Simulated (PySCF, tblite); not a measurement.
# AlBH6: changes of charge

Wanted: changes of charge for AlBH6.

Programs: tblite 0.8.0 and PySCF 2.14.0, with routines of our own; each step states its level. All values are computed. Atoms count from 0.

## Step 1: The system as given

8 atoms, charge 0, multiplicity 1; geometry from: start built from the parent or by distance geometry.

## Step 2: Optimising the geometry with GFN2-xTB

The job: settings as JSON, then the geometry in Å.

```
{"job": {"kind": "relax", "xc": "GFN2-xTB", "basis": "xTB"}, "charge": 0, "multiplicity": 1}
Al    -0.856100    -0.520300    -0.484000
H      0.086100     0.954100    -0.517600
B      0.871900     0.494500     0.470100
H      0.384900    -0.666800     0.712500
H     -0.757500    -1.436000    -1.713500
H     -2.336200    -0.378200     0.041000
H      0.670400     1.188300     1.399900
H      1.954600     0.383200     0.042400
```

The run is started by

```
> OMP_NUM_THREADS=1 python redox_run.py task.json out
```

This one command runs all jobs of the session in turn.

Output:

```text
step      E/eV     max force
  0    -145.89671    0.437
  1    -145.90390    0.293
  2    -145.91067    0.114
  3    -145.91112    0.077
  4    -145.91163    0.052
  5    -145.91172    0.042
  6    -145.91183    0.023
  7    -145.91188    0.022
  8    -145.91193    0.018
  9    -145.91195    0.013
 10    -145.91197    0.013
 11    -145.91199    0.014
 12    -145.91200    0.015
 13    -145.91202    0.012
 14    -145.91202    0.009
 15    -145.89823    0.578
 16    -145.90743    0.368
 17    -145.91370    0.221
 18    -145.91446    0.170
 19    -145.91559    0.025
 20    -145.91563    0.024
 21    -145.91584    0.034
 22    -145.91589    0.023
 23    -145.91595    0.021
 24    -145.91598    0.017
 25    -145.91603    0.025
 26    -145.91608    0.034
 27    -145.91614    0.034
 28    -145.91618    0.023
 29    -145.91622    0.024
 30    -145.91626    0.022
 31    -145.91630    0.032
 32    -145.91638    0.045
 33    -145.91652    0.050
 34    -145.91668    0.048
 35    -145.91685    0.039
 36    -145.91702    0.039
 37    -145.91727    0.049
 38    -145.91783    0.102
 39    -145.91876    0.166
 40    -145.91997    0.182
 41    -145.92147    0.104
 42    -145.92135    0.090
 43    -145.92194    0.021
 44    -145.92197    0.009
```

Step by step: (not every step is listed)

| step | energy from step 0 (eV) | largest force (eV/Å) |
| --- | --- | --- |
| 0 | 0.0000 | 0.4365 |
| 1 | -0.0072 | 0.2926 |
| 2 | -0.0140 | 0.1136 |
| 3 | -0.0144 | 0.0773 |
| 4 | -0.0149 | 0.0521 |
| 5 | -0.0150 | 0.0417 |
| 6 | -0.0151 | 0.0227 |
| 7 | -0.0152 | 0.0220 |
| 8 | -0.0152 | 0.0180 |
| 11 | -0.0153 | 0.0145 |
| 14 | -0.0153 | 0.0088 |
| 17 | -0.0170 | 0.2209 |
| 20 | -0.0189 | 0.0242 |
| 23 | -0.0192 | 0.0206 |
| 26 | -0.0194 | 0.0341 |
| 29 | -0.0195 | 0.0239 |
| 32 | -0.0197 | 0.0452 |
| 35 | -0.0201 | 0.0392 |
| 38 | -0.0211 | 0.1018 |
| 39 | -0.0220 | 0.1662 |
| 40 | -0.0233 | 0.1821 |
| 41 | -0.0248 | 0.1039 |
| 42 | -0.0246 | 0.0898 |
| 43 | -0.0252 | 0.0208 |
| 44 | -0.0253 | 0.0092 |

Close pairs (by a distance rule), those that changed most:

| bond | before (Å) | after (Å) | change (Å) |
| --- | --- | --- | --- |
| Al0–H3 | 1.730 | 1.783 | +0.053 |
| H1–B2 | 1.343 | 1.295 | -0.048 |
| Al0–B2 | 2.219 | 2.185 | -0.035 |
| Al0–H1 | 1.750 | 1.781 | +0.031 |
| Al0–H5 | 1.577 | 1.552 | -0.025 |
| B2–H7 | 1.169 | 1.189 | +0.020 |
| B2–H3 | 1.282 | 1.294 | +0.012 |
| Al0–H4 | 1.536 | 1.548 | +0.012 |

The end geometry stands in the next job.

## Step 3: Vibrational analysis with GFN2-xTB

The job: settings as JSON, then the geometry in Å.

```
{"job": {"kind": "ir", "xc": "GFN2-xTB", "basis": "xTB"}, "charge": 0, "multiplicity": 1}
Al    -0.850225    -0.510412    -0.482639
H     -0.068144     1.076419    -0.277522
B      0.821863     0.515773     0.478442
H      0.212664    -0.524943     0.948393
H     -0.467646    -1.368530    -1.712954
H     -2.364812    -0.535278    -0.145170
H      1.108220     1.239714     1.355385
H      1.664906     0.103650    -0.251759
```

Output:

```text
mode    cm-1     km/mol
  1     168.8      7.58
  2     262.9      1.24
  3     402.1     94.50
  4     469.9     33.92
  5     489.9     59.73
  6     653.6    167.91
  7     779.8    464.94
  8    1024.5     51.08
  9    1067.8    134.92
 10    1119.0    101.16
 11    1229.1      2.17
 12    1266.3     58.96
 13    1611.2    143.44
 14    1723.1    182.71
 15    1769.5    472.58
 16    1787.7    131.04
 17    2454.3     72.77
 18    2606.1     85.08
ZPE 124.923  H(298)-E 140.627  G(298)-E 57.989 kJ/mol  S 277.17 J/(mol K)
```

Which atoms move in the most intense modes:

| cm⁻¹ | km/mol | atoms |
| --- | --- | --- |
| 654 | 167.9 | H5 27 %, H6 24 %, H4 24 %, H3 10 % |
| 780 | 464.9 | H5 49 %, H4 44 % |
| 1068 | 134.9 | H7 44 %, H6 31 %, B2 14 % |
| 1119 | 101.2 | H7 42 %, H3 21 %, H1 21 %, B2 12 % |
| 1611 | 143.4 | H1 48 %, H3 43 % |
| 1723 | 182.7 | H3 48 %, H1 43 % |
| 1770 | 472.6 | H5 66 %, H4 28 % |
| 1788 | 131.0 | H4 64 %, H5 31 % |

## Step 4: Relaxing the molecule at PBE0-D3(BJ)/def2-SVP

Settings changed since step 3:

```diff
@@ -1,2 +1,2 @@
-{"job": {"kind": "ir", "xc": "GFN2-xTB", "basis": "xTB"}, "charge": 0, "multiplicity": 1}
+{"job": {"xc": "PBE0", "basis": "def2-SVP", "d3": "d3bj", "grid": 1, "kind": "geom"}, "charge": 0, "multiplicity": 1}
 Al    -0.850225    -0.510412    -0.482639
```

Output:

```text
step   0  E = -270.60160898  max force = 0.017363
step   1  E = -270.60613835  max force = 0.009506
step   2  E = -270.60662096  max force = 0.003248
step   3  E = -270.60679655  max force = 0.000895
step   4  E = -270.60686872  max force = 0.001036
step   5  E = -270.60697218  max force = 0.001823
step   6  E = -270.60705045  max force = 0.001851
step   7  E = -270.60713461  max force = 0.001534
step   8  E = -270.60722316  max force = 0.001505
step   9  E = -270.60731595  max force = 0.001399
step  10  E = -270.60737357  max force = 0.000877
step  11  E = -270.60738375  max force = 0.000439
optimisation converged
```

Run time: 9.1 s. Hardware: 1 thread of Arm Neoverse V2, shared host.

Step by step:

| step | energy from step 0 (eV) | largest force component (eV/Å) |
| --- | --- | --- |
| 0 | 0.0000 | 0.8928 |
| 1 | -0.1233 | 0.4888 |
| 2 | -0.1364 | 0.1670 |
| 3 | -0.1412 | 0.0460 |
| 4 | -0.1431 | 0.0533 |
| 5 | -0.1459 | 0.0937 |
| 6 | -0.1481 | 0.0952 |
| 7 | -0.1504 | 0.0789 |
| 8 | -0.1528 | 0.0774 |
| 9 | -0.1553 | 0.0719 |
| 10 | -0.1569 | 0.0451 |
| 11 | -0.1571 | 0.0226 |

Close pairs (by a distance rule), those that changed most:

| bond | before (Å) | after (Å) | change (Å) |
| --- | --- | --- | --- |
| B2–H6 | 1.173 | 1.208 | +0.035 |
| Al0–H4 | 1.548 | 1.579 | +0.031 |
| Al0–H5 | 1.552 | 1.579 | +0.027 |
| Al0–H3 | 1.783 | 1.761 | -0.022 |
| Al0–H1 | 1.781 | 1.761 | -0.020 |
| B2–H7 | 1.189 | 1.207 | +0.018 |
| Al0–B2 | 2.185 | 2.171 | -0.014 |
| H1–B2 | 1.295 | 1.291 | -0.005 |

The final coordinates are the input of the step that follows.

| at the end point | value |
| --- | --- |
| point group (found at 0.08 Å tolerance) | C2v |
| rotational constants (GHz, main isotopes) | 59.809, 9.558, 8.881 |
| dipole moment (D) | 1.14 |

## Step 5: Single point (AlBH6): TPSSh-D3(BJ)/ma-def2-SVP

Geometry: PBE0-D3(BJ)/def2-SVP.

The job: settings as JSON, then the geometry in Å.

```
{"job": {"kind": "sp", "xc": "TPSSh", "basis": "ma-def2-SVP", "d3": "d3bj", "grid": 3}, "charge": 0, "multiplicity": 1}
Al    -0.916568    -0.502314    -0.456833
H      0.076870     0.950341    -0.524088
B      0.839595     0.451690     0.389955
H      0.387921    -0.714979     0.706713
H     -0.685213    -1.408136    -1.729298
H     -2.290008    -0.215846     0.266949
H      0.713584     1.151346     1.366401
H      1.925676     0.283435    -0.109909
```

Output:

```text
coarse grid: 26368 points
cycle   1  E = -270.7815586920  dE = -2.616e-01  |g| = 2.747e-01  |ddm| = 2.367e+00
cycle   2  E = -270.7860805253  dE = -4.522e-03  |g| = 2.514e-01  |ddm| = 7.530e-01
cycle   3  E = -270.8109817786  dE = -2.490e-02  |g| = 2.079e-02  |ddm| = 3.748e-01
cycle   4  E = -270.8111784150  dE = -1.966e-04  |g| = 5.257e-03  |ddm| = 4.239e-02
cycle   5  E = -270.8111894925  dE = -1.108e-05  |g| = 1.035e-03  |ddm| = 9.755e-03
cycle   6  E = -270.8111899693  dE = -4.768e-07  |g| = 7.271e-05  |ddm| = 2.064e-03
final grid: 92080 points
cycle   7  E = -270.8111198783  dE = -2.586e-08  |g| = 7.810e-05  |ddm| = 1.051e-03
cycle   8  E = -270.8111198790  dE = -7.914e-10  |g| = 6.253e-05  |ddm| = 1.832e-04
converged SCF energy = -270.8111198790
```

Wall time 3.1 s (1 thread of Arm Neoverse V2, shared host).

Orbitals, density, ELF and potential are computed afterwards from the orbital file.

Frontier orbitals at TPSSh/ma-def2-SVP, with the share of their density that lies nearest to each atom:

| orbital | energy (eV) | lies on |
| --- | --- | --- |
| HOMO | -8.29 | H4, H5 about 35 % each; H6, H7 about 8 % each; Al0 7 % |
| LUMO | -1.63 | Al0 29 %; H1, H4, H5 about 15 % each; H3 13 % |

ELF in a plane through or near 6 of the atoms.

Values, 10 rows by 14 columns:
```
0.00 0.00 0.00 0.00 0.00 0.00 0.00 0.00 0.00 0.00 0.00 0.00 0.00 0.00
0.00 0.00 0.00 0.00 0.00 0.00 0.00 0.00 0.01 0.16 0.13 0.01 0.00 0.00
0.00 0.00 0.00 0.49 0.90 0.63 0.03 0.02 0.73 1.00 1.00 0.92 0.10 0.00
0.00 0.00 0.16 1.00 1.00 0.99 0.29 0.05 0.88 1.00 1.00 1.00 0.48 0.00
0.00 0.00 0.13 0.92 0.99 0.87 0.35 0.23 0.07 0.27 0.97 0.74 0.12 0.00
0.00 0.00 0.05 0.47 0.74 0.53 0.23 0.26 0.76 0.64 0.26 0.22 0.03 0.00
0.00 0.00 0.31 1.00 1.00 0.99 0.35 0.09 0.61 1.00 1.00 0.99 0.40 0.00
0.00 0.00 0.03 0.93 0.99 0.91 0.08 0.03 0.86 1.00 1.00 0.99 0.28 0.00
0.00 0.00 0.00 0.01 0.10 0.04 0.00 0.01 0.24 0.94 0.93 0.34 0.01 0.00
0.00 0.00 0.00 0.00 0.00 0.00 0.00 0.00 0.00 0.00 0.00 0.00 0.00 0.00
```
The map spans 8.9 Å across and 8.0 Å up, centred on the molecule. Atoms in the plane (x, y in Å): Al0 (1.1, 0.0), B2 (-1.0, 0.0), H4 (1.8, -1.4), H5 (1.8, 1.4), H6 (-1.6, 1.1), H7 (-1.6, -1.0).

On the surface of density 0.002 e/bohr³ the electrostatic potential runs from -0.63 to 2.84 V.

## Step 6: Single point (AlBH₆+ (doublet)): TPSSh-D3(BJ)/ma-def2-SVP

Geometry: PBE0-D3(BJ)/def2-SVP, that of another charge or spin state.

Settings changed since step 5:

```diff
@@ -1,2 +1,2 @@
-{"job": {"kind": "sp", "xc": "TPSSh", "basis": "ma-def2-SVP", "d3": "d3bj", "grid": 3}, "charge": 0, "multiplicity": 1}
+{"job": {"kind": "sp", "xc": "TPSSh", "basis": "ma-def2-SVP", "d3": "d3bj", "grid": 3}, "charge": 1, "multiplicity": 2}
 Al    -0.916568    -0.502314    -0.456833
```

Output:

```text
final grid: 92080 points
cycle   1  E = -270.4080267933  dE =  6.646e-08  |g| = 2.424e-04  |ddm| = 4.324e-04
cycle   2  E = -270.4080256530  dE =  1.140e-06  |g| = 1.002e-03  |ddm| = 1.767e-03
cycle   3  E = -270.4080268646  dE = -1.212e-06  |g| = 2.183e-05  |ddm| = 1.418e-03
cycle   4  E = -270.4080268650  dE = -4.633e-10  |g| = 5.500e-06  |ddm| = 3.369e-05
converged SCF energy = -270.4080268650
```

Wall time 25 s (1 thread of Arm Neoverse V2, shared host).

## Step 7: Relaxing the molecule with GFN2-xTB

This step treats AlBH6+ (doublet).

The job: settings as JSON, then the geometry in Å.

```
{"job": {"kind": "relax", "xc": "GFN2-xTB", "basis": "xTB"}, "charge": 1, "multiplicity": 2}
Al    -0.900300    -0.508400    -0.462100
H      0.066100     0.959000    -0.547100
B      0.857000     0.444100     0.393100
H      0.385400    -0.700400     0.686100
H     -0.688400    -1.412000    -1.718000
H     -2.301000    -0.217600     0.258200
H      0.714000     1.157200     1.355400
H      1.937100     0.292500    -0.104900
```

Output:

```text
step      E/eV     max force
  0    -131.58349    0.590
  1    -131.60619    0.536
  2    -131.68048    0.548
  3    -131.69470    0.419
  4    -131.76968    0.644
  5    -131.77923    0.529
  6    -131.78722    0.194
  7    -131.78893    0.128
  8    -131.79103    0.134
  9    -131.79377    0.198
 10    -131.79762    0.265
 11    -131.80228    0.269
 12    -131.81143    0.360
 13    -131.76395    0.922
 14    -131.82407    0.479
 15    -131.83768    0.567
 16    -131.63517    2.722
 17    -131.83460    0.568
 18    -131.83146    0.568
 19    -131.86786    0.661
 20    -131.91437    0.383
 21    -131.92700    0.346
 22    -131.93833    0.229
 23    -131.94051    0.127
 24    -131.94139    0.027
 25    -131.94144    0.018
 26    -131.94147    0.012
 27    -131.94150    0.010
 28    -131.94151    0.012
 29    -131.94153    0.012
 30    -131.94154    0.012
 31    -131.94155    0.009
```

Along the way: (the energy doesn't fall at every step)

| step | energy from step 0 (eV) | largest force (eV/Å) |
| --- | --- | --- |
| 0 | 0.0000 | 0.5903 |
| 1 | -0.0227 | 0.5358 |
| 2 | -0.0970 | 0.5477 |
| 3 | -0.1112 | 0.4191 |
| 4 | -0.1862 | 0.6437 |
| 5 | -0.1957 | 0.5289 |
| 6 | -0.2037 | 0.1942 |
| 7 | -0.2054 | 0.1284 |
| 8 | -0.2075 | 0.1343 |
| 9 | -0.2103 | 0.1975 |
| 10 | -0.2141 | 0.2650 |
| 11 | -0.2188 | 0.2691 |
| 12 | -0.2279 | 0.3603 |
| 13 | -0.1805 | 0.9221 |
| 14 | -0.2406 | 0.4785 |
| 15 | -0.2542 | 0.5670 |
| 16 | -0.0517 | 2.7223 |
| 17 | -0.2511 | 0.5675 |
| 18 | -0.2480 | 0.5677 |
| 19 | -0.2844 | 0.6612 |
| 20 | -0.3309 | 0.3835 |
| 21 | -0.3435 | 0.3458 |
| 22 | -0.3548 | 0.2294 |
| 23 | -0.3570 | 0.1268 |
| 24 | -0.3579 | 0.0272 |
| 25 | -0.3579 | 0.0184 |
| 26 | -0.3580 | 0.0123 |
| 27 | -0.3580 | 0.0105 |
| 28 | -0.3580 | 0.0124 |
| 29 | -0.3580 | 0.0121 |
| 30 | -0.3580 | 0.0118 |
| 31 | -0.3581 | 0.0095 |

Distances of close pairs at the start and the end, largest changes first:

| bond | before (Å) | after (Å) | change (Å) |
| --- | --- | --- | --- |
| H1–B2 | 1.332 | 1.284 | -0.048 |
| Al0–H4 | 1.562 | 1.607 | +0.046 |
| Al0–H3 | 1.734 | 1.764 | +0.029 |
| Al0–B2 | 2.174 | 2.154 | -0.020 |
| B2–H6 | 1.206 | 1.188 | -0.018 |
| B2–H3 | 1.272 | 1.284 | +0.012 |
| B2–H7 | 1.199 | 1.187 | -0.012 |
| Al0–H5 | 1.602 | 1.608 | +0.006 |

The final coordinates are the input of the step that follows.

## Step 8: Infrared spectrum with GFN2-xTB

The job: settings as JSON, then the geometry in Å.

```
{"job": {"kind": "ir", "xc": "GFN2-xTB", "basis": "xTB"}, "charge": 1, "multiplicity": 2}
Al    -0.817503    -0.450992    -0.416781
H      0.176758     1.000261    -0.495314
B      0.922869     0.500942     0.422293
H      0.489553    -0.663173     0.748004
H     -1.190049    -1.432226    -1.633983
H     -2.397844    -0.531255    -0.132636
H      0.862965     1.204412     1.378234
H      2.023222     0.386392    -0.009057
```

Output:

```text
mode    cm-1     km/mol
  1      -7.1      2.28
  2     224.3      0.01
  3     401.1     83.34
  4     431.5      1.19
  5     549.6    100.65
  6     556.7      7.62
  7     618.5      5.91
  8     838.0    111.01
  9     958.3    218.18
 10     991.4      0.01
 11    1171.0      0.12
 12    1217.6      0.25
 13    1338.5     21.78
 14    1572.6      2.08
 15    1701.0     51.06
 16    1749.0      2.56
 17    2432.0     50.37
 18    2442.2     52.28
ZPE 114.845  H(298)-E 132.024  G(298)-E 44.667 kJ/mol  S 293.00 J/(mol K)
```

The strongest bands and the atoms that carry them (share of the mass-weighted mode):

| cm⁻¹ | km/mol | atoms |
| --- | --- | --- |
| 401 | 83.3 | Al0 31 %, B2 26 %, H4 10 % |
| 550 | 100.7 | H5 35 %, H4 34 %, B2 27 % |
| 838 | 111.0 | H1 31 %, H3 31 %, B2 16 %, H6 12 % |
| 958 | 218.2 | H7 33 %, H6 32 %, B2 15 % |
| 1338 | 21.8 | H5 49 %, H4 48 % |
| 1701 | 51.1 | H3 47 %, H1 44 % |
| 2432 | 50.4 | H6 93 % |
| 2442 | 52.3 | H7 92 % |

## Step 9: Geometry optimisation at PBE0-D3(BJ)/def2-SVP

This step treats AlBH₆+ (doublet).

Settings changed since step 8:

```diff
@@ -1,2 +1,2 @@
-{"job": {"kind": "ir", "xc": "GFN2-xTB", "basis": "xTB"}, "charge": 1, "multiplicity": 2}
+{"job": {"xc": "PBE0", "basis": "def2-SVP", "d3": "d3bj", "grid": 1, "kind": "geom"}, "charge": 1, "multiplicity": 2}
 Al    -0.817503    -0.450992    -0.416781
```

Output:

```text
step   0  E = -270.21005373  max force = 0.043534
step   1  E = -270.21631648  max force = 0.027085
step   2  E = -270.21824712  max force = 0.005416
step   3  E = -270.21844481  max force = 0.001121
step   4  E = -270.21846909  max force = 0.000827
step   5  E = -270.21847890  max force = 0.000472
step   6  E = -270.21848466  max force = 0.000637
step   7  E = -270.21849174  max force = 0.000953
step   8  E = -270.21850491  max force = 0.001585
step   9  E = -270.21857159  max force = 0.003295
step  10  E = -270.21778758  max force = 0.015228
step  11  E = -270.21874936  max force = 0.005954
step  12  E = -270.21886335  max force = 0.014192
step  13  E = -270.22019613  max force = 0.013161
step  14  E = -270.22020814  max force = 0.041919
step  15  E = -270.22801249  max force = 0.014942
step  16  E = -270.22935393  max force = 0.007309
step  17  E = -270.22978353  max force = 0.007458
step  18  E = -270.23036509  max force = 0.004685
step  19  E = -270.23051274  max force = 0.003227
step  20  E = -270.23069602  max force = 0.001027
step  21  E = -270.23072597  max force = 0.001188
step  22  E = -270.23074564  max force = 0.001328
step  23  E = -270.23076065  max force = 0.001261
step  24  E = -270.23078164  max force = 0.000908
step  25  E = -270.23079771  max force = 0.000833
step  26  E = -270.23080994  max force = 0.000654
step  27  E = -270.23081503  max force = 0.000384
optimisation converged
```

Run time: 32 s. Hardware: 1 thread of Arm Neoverse V2, shared host.

Step by step: (the energy doesn't fall at every step)

| step | energy from step 0 (eV) | largest force component (eV/Å) |
| --- | --- | --- |
| 0 | 0.0000 | 2.2386 |
| 1 | -0.1704 | 1.3928 |
| 2 | -0.2230 | 0.2785 |
| 3 | -0.2283 | 0.0576 |
| 4 | -0.2290 | 0.0425 |
| 5 | -0.2293 | 0.0243 |
| 6 | -0.2294 | 0.0328 |
| 7 | -0.2296 | 0.0490 |
| 8 | -0.2300 | 0.0815 |
| 9 | -0.2318 | 0.1694 |
| 10 | -0.2104 | 0.7831 |
| 11 | -0.2366 | 0.3062 |
| 12 | -0.2397 | 0.7298 |
| 13 | -0.2760 | 0.6768 |
| 14 | -0.2763 | 2.1556 |
| 15 | -0.4887 | 0.7683 |
| 16 | -0.5252 | 0.3758 |
| 17 | -0.5369 | 0.3835 |
| 18 | -0.5527 | 0.2409 |
| 19 | -0.5567 | 0.1659 |
| 20 | -0.5617 | 0.0528 |
| 21 | -0.5625 | 0.0611 |
| 22 | -0.5631 | 0.0683 |
| 23 | -0.5635 | 0.0648 |
| 24 | -0.5640 | 0.0467 |
| 25 | -0.5645 | 0.0428 |
| 26 | -0.5648 | 0.0336 |
| 27 | -0.5649 | 0.0197 |

Close pairs (by a distance rule), those that changed most:

| bond | before (Å) | after (Å) | change (Å) |
| --- | --- | --- | --- |
| Al0–H6 | 2.964 | 1.846 | -1.118 |
| Al0–B2 | 2.154 | 1.923 | -0.231 |
| B2–H6 | 1.188 | 1.276 | +0.087 |
| Al0–H4 | 1.607 | 1.684 | +0.077 |
| Al0–H5 | 1.608 | 1.663 | +0.055 |
| Al0–H1 | 1.761 | 1.812 | +0.051 |
| Al0–H3 | 1.764 | 1.814 | +0.050 |
| B2–H7 | 1.187 | 1.193 | +0.005 |

The end geometry stands in the next job.

| at the end point | value |
| --- | --- |
| point group (found at 0.08 Å tolerance) | Cs |
| rotational constants (GHz, main isotopes) | 81.972, 10.763, 10.320 |
| ⟨S²⟩ | 0.762 |

## Step 10: Single point (AlBH6): TPSSh-D3(BJ)/ma-def2-SVP

Geometry: PBE0-D3(BJ)/def2-SVP, that of another charge or spin state.

The job: settings as JSON, then the geometry in Å.

```
{"job": {"kind": "sp", "xc": "TPSSh", "basis": "ma-def2-SVP", "d3": "d3bj", "grid": 3}, "charge": 0, "multiplicity": 1}
Al    -0.717725    -0.329753    -0.201784
H      0.559025     0.730028    -0.930554
B      0.973665     0.462369     0.257093
H      0.948847    -0.822071     0.318044
H     -1.428495    -1.379380    -1.310351
H     -2.329126    -0.419095     0.197382
H      0.023584     0.838246     1.020698
H      2.039972     0.933384     0.509967
```

Output:

```text
coarse grid: 26368 points
cycle   1  E = -270.7233271513  dE = -1.239e-01  |g| = 2.727e-01  |ddm| = 2.487e+00
cycle   2  E = -270.7348998191  dE = -1.157e-02  |g| = 2.135e-01  |ddm| = 8.394e-01
cycle   3  E = -270.7532217726  dE = -1.832e-02  |g| = 2.107e-02  |ddm| = 3.772e-01
cycle   4  E = -270.7533927588  dE = -1.710e-04  |g| = 6.727e-03  |ddm| = 4.153e-02
cycle   5  E = -270.7534175724  dE = -2.481e-05  |g| = 1.511e-03  |ddm| = 1.830e-02
cycle   6  E = -270.7534185681  dE = -9.957e-07  |g| = 2.147e-04  |ddm| = 2.817e-03
final grid: 92080 points
cycle   7  E = -270.7534131322  dE = -3.794e-08  |g| = 2.639e-04  |ddm| = 1.352e-03
cycle   8  E = -270.7534131339  dE = -1.728e-09  |g| = 2.491e-04  |ddm| = 6.102e-04
cycle   9  E = -270.7534131568  dE = -2.286e-08  |g| = 1.782e-05  |ddm| = 3.139e-04
cycle  10  E = -270.7534131569  dE = -1.562e-10  |g| = 1.613e-06  |ddm| = 3.467e-05
converged SCF energy = -270.7534131569
```

It took 2.2 s on 1 thread of Arm Neoverse V2, shared host.

## Step 11: Single point (AlBH6+ (doublet)): TPSSh-D3(BJ)/ma-def2-SVP

Geometry: PBE0-D3(BJ)/def2-SVP.

Settings changed since step 10:

```diff
@@ -1,2 +1,2 @@
-{"job": {"kind": "sp", "xc": "TPSSh", "basis": "ma-def2-SVP", "d3": "d3bj", "grid": 3}, "charge": 0, "multiplicity": 1}
+{"job": {"kind": "sp", "xc": "TPSSh", "basis": "ma-def2-SVP", "d3": "d3bj", "grid": 3}, "charge": 1, "multiplicity": 2}
 Al    -0.717725    -0.329753    -0.201784
```

Output:

```text
final grid: 92080 points
cycle   1  E = -270.4206224072  dE = -2.337e-02  |g| = 1.022e-01  |ddm| = 5.701e-01
cycle   2  E = -270.4225575873  dE = -1.935e-03  |g| = 1.075e-01  |ddm| = 3.513e-01
cycle   3  E = -270.4326061932  dE = -1.005e-02  |g| = 1.163e-02  |ddm| = 1.567e-01
cycle   4  E = -270.4327328254  dE = -1.266e-04  |g| = 3.347e-03  |ddm| = 2.645e-02
cycle   5  E = -270.4327483912  dE = -1.557e-05  |g| = 1.312e-03  |ddm| = 9.951e-03
cycle   6  E = -270.4327502930  dE = -1.902e-06  |g| = 2.481e-04  |ddm| = 3.126e-03
cycle   7  E = -270.4327503717  dE = -7.872e-08  |g| = 4.761e-05  |ddm| = 7.344e-04
cycle   8  E = -270.4327503743  dE = -2.563e-09  |g| = 2.315e-05  |ddm| = 1.689e-04
converged SCF energy = -270.4327503743
```

Wall time 5.9 s (1 thread of Arm Neoverse V2, shared host).

## Step 12: Single point (AlBH₆): TPSSh-D3(BJ)/ma-def2-SVP in dichloromethane

Geometry: PBE0-D3(BJ)/def2-SVP.

The job: settings as JSON, then the geometry in Å.

```
{"job": {"kind": "sp", "xc": "TPSSh", "basis": "ma-def2-SVP", "d3": "d3bj", "grid": 3, "solvent": "dichloromethane"}, "charge": 0, "multiplicity": 1}
Al    -0.916568    -0.502314    -0.456833
H      0.076870     0.950341    -0.524088
B      0.839595     0.451690     0.389955
H      0.387921    -0.714979     0.706713
H     -0.685213    -1.408136    -1.729298
H     -2.290008    -0.215846     0.266949
H      0.713584     1.151346     1.366401
H      1.925676     0.283435    -0.109909
```

Output:

```text
final grid: 92080 points
cycle   1  E = -270.8165803067  dE = -5.563e-04  |g| = 1.565e-02  |ddm| = 1.809e-01
cycle   2  E = -270.8166284009  dE = -4.809e-05  |g| = 1.160e-02  |ddm| = 5.680e-02
cycle   3  E = -270.8166816904  dE = -5.329e-05  |g| = 1.491e-03  |ddm| = 1.957e-02
cycle   4  E = -270.8166825237  dE = -8.333e-07  |g| = 2.791e-04  |ddm| = 2.254e-03
cycle   5  E = -270.8166825541  dE = -3.032e-08  |g| = 2.522e-05  |ddm| = 6.658e-04
cycle   6  E = -270.8166825543  dE = -2.333e-10  |g| = 3.064e-06  |ddm| = 9.502e-05
converged SCF energy = -270.8166825543
```

Run time: 2.3 s. Hardware: 1 thread of Arm Neoverse V2, shared host.

(Part 1 of 2 ends here.)
